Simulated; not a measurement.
`Cc1ccco1` → `[CH2]` (triplet) + `c1ccoc1`  (formal loss of a carbene)

Isolated molecules relaxed with PBE0-D4/def2-TZVP; ΔE leaves out vibrations. CBS: MP2 limit from def2 TZ/QZ plus the TZ coupled-cluster correction, frozen cores. This one scheme is used for every species. DFT in def2-TZVPP. B3LYP here is the variant with VWN-RPA as its local correlation; programs differ in this. HSE06 is defined as in plane-wave codes. Triplets are unrestricted, without spin–orbit coupling.

| level | ΔE (kJ/mol) | difference from CCSD(T)/CBS |
| --- | --- | --- |
| LDA (SPW92) | 532.2 | 76.7 |
| revPBE-D4 | 450.3 | -5.2 |
| BLYP-D4 | 448.8 | -6.7 |
| r2SCAN-D4 | 435.2 | -20.3 |
| B97M-V | 458.8 | 3.3 |
| PBE0-D4 | 455.5 | 0.0 |
| r2SCANh-D4 | 433.6 | -21.9 |
| r2SCAN0-D4 | 431.7 | -23.8 |
| HSE06-D4 | 455.8 | 0.3 |
| BHLYP-D4 | 438.7 | -16.8 |
| CAM-B3LYP-D4 | 454.5 | -1.0 |
| ωB97X-V | 467.0 | 11.5 |
| ωB97M-V | 458.4 | 2.9 |
| PBE-QIDH | 453.9 | -1.6 |
| PBE | 456.7 | 1.2 |
| revPBE | 430.8 | -24.7 |
| BLYP | 434.8 | -20.7 |
| r2SCAN | 433.2 | -22.3 |
| PBE0 | 449.8 | -5.7 |
| B3LYP | 439.4 | -16.1 |
| r2SCANh | 431.6 | -23.9 |
| r2SCAN0 | 429.5 | -26.0 |
| HSE06 | 450.4 | -5.1 |
| BHLYP | 431.3 | -24.2 |
| CAM-B3LYP | 448.7 | -6.8 |
| LC-ωPBE | 445.9 | -9.6 |
| RPA@PBE/def2-TZVPP | 436.6 | -18.9 |
| MP2/def2-SVP | 451.1 | -4.4 |
| CCSD(T)/def2-SVP | 440.8 | -14.7 |
| HF/def2-TZVPP | 310.3 | -145.2 |
| MP2/def2-TZVPP | 458.7 | 3.2 |
| SCS-MP2/def2-TZVPP | 458.5 | 3.0 |
| CCSD/def2-TZVPP | 433.4 | -22.1 |
| CCSD(T)/def2-TZVPP | 444.5 | -11.0 |
| HF/def2-QZVPP | 310.2 | -145.3 |
| MP2/def2-QZVPP | 465.0 | 9.5 |
| SCS-MP2/def2-QZVPP | 466.1 | 10.6 |
| HF/CBS(def2) | 310.2 | -145.3 |
| MP2/CBS(def2) | 469.7 | 14.2 |
| CCSD/CBS(def2) | 444.5 | -11.0 |
| CCSD(T)/CBS | 455.5 | 0 |

Largest T1 diagnostic among the species: 0.013.

From r2SCAN to r2SCAN0 (25 % exact exchange), in def2-TZVPP and without D4, ΔE moves by −3.8 kJ/mol. The D4 term adds +10.3 kJ/mol with B3LYP and +5.7 kJ/mol with PBE0; it sums over pairs of atoms, weighted by their polarisabilities, and B3LYP, whose exchange is more repulsive, gets the larger term.

CCSD(T)/CBS has its own doubt, a few kJ/mol and more with outer-core shells, so smaller differences from it don't rank the levels.

Wall-clock times of runs on species here (3 to 12 atoms): LC-wPBE/def2-TZVPP single point (2 runs), 0.55 to 3.6 s each on 2 threads; PBE0-D4/def2-TZVPP single point (3 runs), 0.5 to 6 s each on 2 threads; HSE06-D4/def2-TZVPP single point, 6 s on 2 threads; r2SCANh-D4/def2-TZVPP single point (3 runs), 0.81 to 9.1 s each on 2 threads; B97M-V/def2-TZVPP single point (3 runs), 1.1 to 15 s each on 2 threads; PBE0-D4/def2-TZVP vibrational analysis (3 runs), 1.9 s to 4.6 min each on 2 threads, plus one NVIDIA H100 GPU for one of the runs. The processor was AMD EPYC 7R13 (where recorded). Some hosts and some GPUs were shared, so the times are rough. The program was a development build.
